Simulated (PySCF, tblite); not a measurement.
# A complex of bromide and 3 × hydrogen fluoride

A gas-phase complex of bromide and 3 × hydrogen fluoride; charge -1, singlet. The structure comes from a short search (6 tight-binding starts) and was relaxed by PBE0-D3(BJ)/def2-TZVPD; another way of binding may lie lower. Frequencies by PBE0-D3(BJ)/def2-SVPD show no clear imaginary mode.

Parts: 1 = bromide ([Br-]), atoms 1, charge -1; 2 = hydrogen fluoride (F), atoms 2–3; 3 = hydrogen fluoride (F), atoms 4–5; 4 = hydrogen fluoride (F), atoms 6–7.

```xyz
7

Br   -0.674    0.088    0.065
F     0.427    1.324   -2.550
H     0.072    0.952   -1.743
F    -3.222    1.579    0.322
H    -2.371    1.077    0.240
F    -4.904    1.200    2.153
H    -4.238    1.303    1.484
```
(Å; atoms numbered from 1)

Contacts between parts, classed by geometry: H7···F4 1.568 Å (hydrogen bond, 175°); H5···Br1 1.972 Å (hydrogen bond, 180°); H3···Br1 2.138 Å (hydrogen bond, 178°).

Deforming the relaxed parts to their shape here costs 3.8 kcal/mol, which the interaction energies leave out.

Interaction energies are complex less parts, with the parts frozen as they stand in it; counterpoise-corrected, in kcal/mol (PySCF).

Task: How strongly do the parts interact, level by level?

Result: 
```csv
level,interaction,superposition error removed
wB97M-D3(BJ)/def2-TZVPD,-54.61,-0.29
PBE0-D3(BJ)/def2-TZVPD,-58.75,-0.31
RI-MP2/def2-TZVPD,-52.44,-2.91
```

Task: What holds them together? Decompose the wB97M-D3(BJ)/def2-TZVPD energy: frozen parts, their antisymmetrised product, then relaxation.

Result: electrostatic -66.1, Pauli repulsion +53.3, orbital relaxation -40.3, dispersion correction -1.8 kcal/mol, which sum to the value before the counterpoise correction; the Pauli term holds the exchange-correlation of the frozen density too. Of the attraction, 61 % is electrostatic, 37 % is orbital relaxation, 2 % is dispersion correction.

Task: Are the pair energies additive?

Result: The pairs sum to -50.95 kcal/mol (1–2 -20.6, 1–3 -21.9, 1–4 -6.8, 2–3 1.7, 2–4 0.4, 3–4 -3.7); the rest of -3.66 is a many-body strengthening.

The parts were also relaxed and run alone, at the levels used for the complex: vibrations by PBE0-D3(BJ)/def2-SVPD; shieldings by PBE0/aug-pcSseg-2; core levels by delta-SCF with SCAN, aug-pcX-2 on the ionised atom and aug-pcseg-1 elsewhere, spin-free X2C.

Task: How do these values change when the complex forms?

Result: 
```
                              property   alone  in the complex  change
                        F6–H7 bond (Å)   0.921           0.950  +0.029
stretch carried by H7 (cm⁻¹, harmonic)    4139            3540    -599
       its infrared intensity (km/mol)     127            1012        
                 shielding of H7 (ppm)   29.18           22.76   -6.42
                 shielding of F4 (ppm)   410.9           321.0   -89.9
                 shielding of H5 (ppm)   29.18           18.96  -10.22
                shielding of Br1 (ppm)  3127.3          2921.9  -205.4
                 F2 1s core level (eV)  694.15          688.04   -6.11
                 F4 1s core level (eV)  694.15          688.48   -5.66
                 F6 1s core level (eV)  694.15          688.93   -5.22
```

Shieldings and excitations lack spin-orbit coupling, which matters at and next to atoms heavier than Zn.

Timing: on one thread of Arm Neoverse V2, PBE0/aug-pcSseg-2 NMR shielding in PySCF, 27 s. The hosts were shared with other jobs, which can slow a run.
